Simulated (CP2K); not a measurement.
# C4H6 (SMILES C=CC=C): PBE/DZVP-MOLOPT-SR-GTH (core potential), part 2 of 2

CP2K 2026.2.

### 3 The doublet cation, same level

molecule.xyz

```xyz
10

C     -1.238700     0.817200    -1.071400
C     -0.552400     0.453400     0.010700
C      0.569100    -0.463500    -0.010200
C      1.255300    -0.827500     1.072000
H     -0.984700     0.433100    -2.054200
H     -2.072000     1.506400    -1.011400
H     -0.830800     0.855200     0.982800
H      0.847600    -0.865200    -0.982300
H      1.001000    -0.443600     2.054900
H      2.088600    -1.516600     1.012000
```

molecule.inp

```
&GLOBAL
  PROJECT molecule
  RUN_TYPE ENERGY
  PRINT_LEVEL MEDIUM
&END GLOBAL

&FORCE_EVAL
  METHOD Quickstep
  &DFT
    BASIS_SET_FILE_NAME BASIS_MOLOPT
    POTENTIAL_FILE_NAME GTH_POTENTIALS
    CHARGE 1
    MULTIPLICITY 2
    UNRESTRICTED_KOHN_SHAM T
    &QS
      METHOD GPW
      EPS_DEFAULT 1.0E-10
    &END QS
    &MGRID
      CUTOFF 400
      REL_CUTOFF 50
      NGRIDS 4
    &END MGRID
    &POISSON
      PERIODIC NONE
      POISSON_SOLVER MULTIPOLE
    &END POISSON
    &SCF
      SCF_GUESS ATOMIC
      EPS_SCF 1.0E-06
      MAX_SCF 40
      &OT
        MINIMIZER DIIS
        PRECONDITIONER FULL_ALL
      &END OT
      &OUTER_SCF
        EPS_SCF 1.0E-06
        MAX_SCF 8
      &END OUTER_SCF
    &END SCF
    &XC
      &XC_FUNCTIONAL PBE
      &END XC_FUNCTIONAL
    &END XC
    &PRINT
      &MOMENTS
        PERIODIC F
        REFERENCE COM
        MAX_MOMENT 1
      &END MOMENTS
      &MO_CUBES
        NLUMO 5
        NHOMO -1
        WRITE_CUBE F
      &END MO_CUBES
      &HIRSHFELD OFF
      &END HIRSHFELD
    &END PRINT
  &END DFT
  &SUBSYS
    &CELL
      ABC 11.2 10 11.1
      PERIODIC NONE
    &END CELL
    &TOPOLOGY
      COORD_FILE_NAME molecule.xyz
      COORD_FILE_FORMAT XYZ
      &CENTER_COORDINATES
      &END CENTER_COORDINATES
    &END TOPOLOGY
    &KIND C
      BASIS_SET DZVP-MOLOPT-SR-GTH-q4
      POTENTIAL GTH-PBE-q4
    &END KIND
    &KIND H
      BASIS_SET DZVP-MOLOPT-SR-GTH-q1
      POTENTIAL GTH-PBE-q1
    &END KIND
  &END SUBSYS
&END FORCE_EVAL
```

Started as:

```sh
OMP_NUM_THREADS=1 cp2k.psmp -i molecule.inp -o molecule.out
```

Log:

```text
CP2K| version string:                                       CP2K version 2026.2
 CP2K| Input file name                                              molecule.inp

 GLOBAL| Basis set file name                                        BASIS_MOLOPT
 GLOBAL| Potential file name                                      GTH_POTENTIALS
 GLOBAL| Coordinate file name                                       molecule.xyz
 GLOBAL| Method name                                                        CP2K
 GLOBAL| Project name                                                   molecule
 GLOBAL| Run type                                                         ENERGY
 GLOBAL| FFT library                                                       FFTW3
 GLOBAL| Diagonalization library                                       ScaLAPACK
 GLOBAL| Global print level                                               MEDIUM
 GLOBAL| Total number of message passing processes                             1
 GLOBAL| Number of threads for this process                                    1
 GLOBAL| CPU model name                                                  UNKNOWN

 CELL| Volume [angstrom^3]:                                          1243.200000
 CELL| Vector a [angstrom]:      11.200     0.000     0.000   |a| =    11.200000
 CELL| Vector b [angstrom]:       0.000    10.000     0.000   |b| =    10.000000
 CELL| Vector c [angstrom]:       0.000     0.000    11.100   |c| =    11.100000
 CELL| Angle (b,c), alpha [degree]:                                    90.000000
 CELL| Angle (a,c), beta  [degree]:                                    90.000000
 CELL| Angle (a,b), gamma [degree]:                                    90.000000
 CELL| Numerically orthorhombic:                                             YES
 CELL| Periodicity                                                          NONE

 GENERATE|  Preliminary Number of Bonds generated:                             0
 GENERATE|  Achieved consistency in connectivity generation.

 PW_GRID| Information for grid number                                          1
 PW_GRID| Cutoff [a.u.]                                                     25.4
 PW_GRID| spherical cutoff:                                                   NO
 PW_GRID|   Bounds   1              0      49                Points:          50
 PW_GRID|   Bounds   2              0      49                Points:          50
 PW_GRID|   Bounds   3              0      49                Points:          50
 PW_GRID| Volume element (a.u.^3)  0.6712E-01     Volume (a.u.^3)      8389.5296
 PW_GRID| Grid span                                                    HALFSPACE

 DFT| Spin unrestricted (spin-polarized) Kohn-Sham calculation               UKS
 DFT| Multiplicity                                                             2
 DFT| Number of spin states                                                    2
 DFT| Charge                                                                   1
 DFT| Self-interaction correction (SIC)                                       NO
 DFT| Cutoffs: density                                              1.000000E-10
 DFT|          gradient                                             1.000000E-10
 DFT|          tau                                                  1.000000E-10
 DFT|          cutoff_smoothing_range                               0.000000E+00
 DFT| XC density smoothing                                                  NONE
 DFT| XC derivatives                                                          PW

 FUNCTIONAL| PBE:

 QS| Method:                                                                 GPW
 QS| Density plane wave grid type                        NON-SPHERICAL FULLSPACE
 QS| Number of grid levels:                                                    4
 QS| Density cutoff [a.u.]:                                                200.0
 QS| Multi grid cutoff [a.u.]: 1) grid level                               200.0
 QS|                           2) grid level                                66.7
 QS|                           3) grid level                                22.2
 QS|                           4) grid level                                 7.4
 QS| Grid level progression factor:                                          3.0
 QS| Relative density cutoff [a.u.]:                                        25.0
 QS| Interaction thresholds: eps_pgf_orb:                                1.0E-05
 QS|                         eps_filter_matrix:                          0.0E+00
 QS|                         eps_core_charge:                            1.0E-12
 QS|                         eps_rho_gspace:                             1.0E-10
 QS|                         eps_rho_rspace:                             1.0E-10
 QS|                         eps_gvg_rspace:                             1.0E-05
 QS|                         eps_ppl:                                    1.0E-02
 QS|                         eps_ppnl:                                   1.0E-07

 ATOMIC KIND INFORMATION

  1. Atomic kind: C                                     Number of atoms:       4

     Orbital Basis Set                                     DZVP-MOLOPT-SR-GTH-q4

       Number of orbital shell sets:                                           1
       Number of orbital shells:                                               5
       Number of primitive Cartesian functions:                                5
[... 136 lines left out ...]
  Step     Update method      Time    Convergence         Total energy    Change
[... 1 line left out ...]
  Decoupling Energy:                                               0.0809534654
[... 1 line left out ...]
  Decoupling Energy:                                               0.0763288799
[... 1 line left out ...]
  Decoupling Energy:                                               0.0773000547
[... 1 line left out ...]
  Decoupling Energy:                                               0.0766643209
[... 1 line left out ...]
  Decoupling Energy:                                               0.0770754990
[... 1 line left out ...]
  Decoupling Energy:                                               0.0769197584
[... 1 line left out ...]
  Decoupling Energy:                                               0.0769648822
[... 1 line left out ...]
  Decoupling Energy:                                               0.0769622872
[... 1 line left out ...]
  Decoupling Energy:                                               0.0769769389
[... 1 line left out ...]
  Decoupling Energy:                                               0.0769797421
[... 1 line left out ...]
  Decoupling Energy:                                               0.0769818693
[... 1 line left out ...]
  Decoupling Energy:                                               0.0769761570
[... 1 line left out ...]
  Decoupling Energy:                                               0.0769762927
[... 1 line left out ...]
  Decoupling Energy:                                               0.0769714347
[... 1 line left out ...]
  Decoupling Energy:                                               0.0769705720
[... 1 line left out ...]
  Decoupling Energy:                                               0.0769695929
[... 1 line left out ...]
  Decoupling Energy:                                               0.0769697678
[... 1 line left out ...]
  Decoupling Energy:                                               0.0769697634
[... 1 line left out ...]
  Decoupling Energy:                                               0.0769698786
[... 1 line left out ...]
  Decoupling Energy:                                               0.0769696915
[... 1 line left out ...]
  Decoupling Energy:                                               0.0769698551
[... 1 line left out ...]
  Decoupling Energy:                                               0.0769697357
[... 1 line left out ...]
  Decoupling Energy:                                               0.0769697823
    23 OT DIIS     0.15E+00    5.5     0.00000235       -25.9478244287 -6.72E-09
  Decoupling Energy:                                               0.0769697925
    24 OT DIIS     0.15E+00    5.3     0.00000148       -25.9478244311 -2.46E-09
  Decoupling Energy:                                               0.0769698091
    25 OT DIIS     0.15E+00    5.3     0.00000089       -25.9478244321 -1.01E-09

  *** SCF run converged in    25 steps ***

  Electronic density on regular grids:        -21.0000000000        0.0000000000
  Core density on regular grids:               21.9999999983       -0.0000000017
  Total charge density on r-space grids:        0.9999999983
  Total charge density g-space grids:           0.9999999983

  Overlap energy of the core charge distribution:               0.00000402910415
  Self energy of the core charge distribution:                -61.80287546027719
  Core Hamiltonian energy:                                     19.41086800327847
  Hartree energy:                                              25.22107689320187
  Exchange-correlation energy:                                 -8.77689789743678

  Total energy:                                               -25.94782443212949

  outer SCF iter =    1 RMS gradient =   0.89E-06 energy =        -25.9478244321
  outer SCF loop converged in   1 iterations or   25 steps

  Integrated spin density:                                          1.0000000000
  Integrated absolute spin density:                                 1.1163736288
  Ideal and single determinant S**2 :                    0.750000       0.760560

 !-----------------------------------------------------------------------------!
                     Mulliken Population Analysis

 #  Atom  Element  Kind  Atomic population (alpha,beta) Net charge  Spin moment
       1     C        1         2.160412     1.725963     0.113624     0.434449
       2     C        1         1.999514     1.907666     0.092821     0.091848
       3     C        1         1.999504     1.907658     0.092838     0.091847
[... 6 lines of this table left out ...]
      10     H        2         0.442455     0.453849     0.103695    -0.011394
 # Total charge and spin       11.000000    10.000000     1.000000     1.000000

 !-----------------------------------------------------------------------------!

 ELECTRIC/MAGNETIC MOMENTS
  Reference Point [Bohr]             10.58250478      9.44862714     10.48784359
  Charges
    Electronic=    -21.00000000    Core=    22.00000000    Total=     1.00000000
  Dipoles are based on the traditional operator.
  Dipole moment [Debye]
    X=  0.4433959E-04 Y= -0.1687707E-03 Z=  0.1594147E-03  Total=      0.0002364

  Eigenvalues of the occupied subspace spin            1
 ---------------------------------------------
      -0.99811843     -0.93416781     -0.79494701     -0.73696342
      -0.66614039     -0.66151383     -0.60012226     -0.57890507
      -0.55867876     -0.53825337     -0.48476018
 Fermi Energy [eV] :  -13.190995

  Eigenvalues of the occupied subspace spin            2
 ---------------------------------------------
      -0.98705569     -0.91607841     -0.78461525     -0.73231957
      -0.66072108     -0.65696965     -0.59518323     -0.57544558
      -0.53694529     -0.53182931
 Fermi Energy [eV] :  -14.471812

  Using OT eigensolver for additional unoccupied orbitals spin            1
  Lowest Eigenvalues of the unoccupied subspace spin            1
 -----------------------------------------------------
 OT| Eigensolver reached convergence in 111 iterations
      -0.32592468     -0.21991303     -0.09676286     -0.07196960
      -0.06958143

  Using OT eigensolver for additional unoccupied orbitals spin            2
  Lowest Eigenvalues of the unoccupied subspace spin            2
 -----------------------------------------------------
 WARNING : did not converge in ot_eigensolver
 number of iterations          299  exceeded maximum
 current gradient / target gradient   9.2942651948559759E-005  /    1.0000000000000001E-005
      -0.43802496     -0.28393308     -0.19506804     -0.09500718
      -0.06635358

 HOMO - LUMO gap [eV] :    4.322134
 HOMO - LUMO gap [eV] :    2.552546

 ENERGY| Total FORCE_EVAL ( QS ) energy [hartree]            -25.947824432129494

 MEMORY| Estimated peak process memory [MiB]                                1146

 -------------------------------------------------------------------------------
 ----                             MULTIGRID INFO                            ----
 -------------------------------------------------------------------------------
 count for grid        1:           4084          cutoff [a.u.]          200.00
 count for grid        2:           2039          cutoff [a.u.]           66.67
 count for grid        3:           1243          cutoff [a.u.]           22.22
 count for grid        4:            355          cutoff [a.u.]            7.41
 total gridlevel count  :           7721

 -------------------------------------------------------------------------------
 -                                                                             -
 -                                T I M I N G                                  -
 -                                                                             -
 -------------------------------------------------------------------------------
 SUBROUTINE                       CALLS  ASD         SELF TIME        TOTAL TIME
                                MAXIMUM       AVERAGE  MAXIMUM  AVERAGE  MAXIMUM
 CP2K                                 1  1.0    0.170    0.170  138.121  138.121
 qs_energies                          1  2.0    0.000    0.000  137.300  137.300
 scf_env_do_scf                       1  3.0    0.000    0.000  133.691  133.691
 scf_env_do_scf_inner_loop           25  4.0    0.002    0.002  129.097  129.097
 qs_ks_update_qs_env                 26  5.0    0.000    0.000  110.381  110.381
 rebuild_ks_matrix                   25  6.0    0.000    0.000  110.378  110.378
 qs_ks_build_kohn_sham_matrix        25  7.0    0.004    0.004  110.378  110.378
 fft_wrap_pw1pw2                    836 10.4    0.016    0.016   95.239   95.239
 fft_wrap_pw1pw2_200                530 11.9    7.844    7.844   92.730   92.730
 qs_vxc_create                       25  8.0    0.001    0.001   88.090   88.090
 xc_vxc_pw_create                    25  9.0    0.825    0.825   88.089   88.089
 fft3d_s                            837 12.3   57.788   57.788   57.800   57.800
 xc_pw_derive                       300 11.0    0.003    0.003   56.757   56.757
 xc_rho_set_and_dset_create          25 10.0    1.531    1.531   46.627   46.627
 xc_pw_divergence                    50 10.0    0.002    0.002   40.024   40.024
 -------------------------------------------------------------------------------

 -------------------------------------------------------------------------------
```

Wall time 2.3 min (1 thread of Arm Neoverse N1, shared host); peak memory 1.2 GiB.

### 4 Summary of results

What follows sums up all 2 parts.

Level: PBE/DZVP-MOLOPT-SR-GTH (core potential).

```
                                          quantity         value
                        singlet C4H6: total energy  -26.27214 Eh
                       singlet C4H6: dipole moment        0.00 D
                         singlet C4H6: HOMO energy      -5.70 eV
                         singlet C4H6: LUMO energy      -1.62 eV
                       singlet C4H6: HOMO–LUMO gap       4.08 eV
                      doublet cation: total energy  -25.94782 Eh
doublet cation: HOMO energy (highest over α and β)     -13.19 eV
 doublet cation: LUMO energy (lowest over α and β)     -11.92 eV
                              doublet cation: ⟨S²⟩         0.761
vertical ionisation energy (to the doublet cation)      8.825 eV
```

What this shows: The vertical ionisation energy comes to 8.83 eV (851 kJ/mol). −ε(HOMO) before ionisation, 5.70 eV, is 3.12 eV below this ionisation energy.
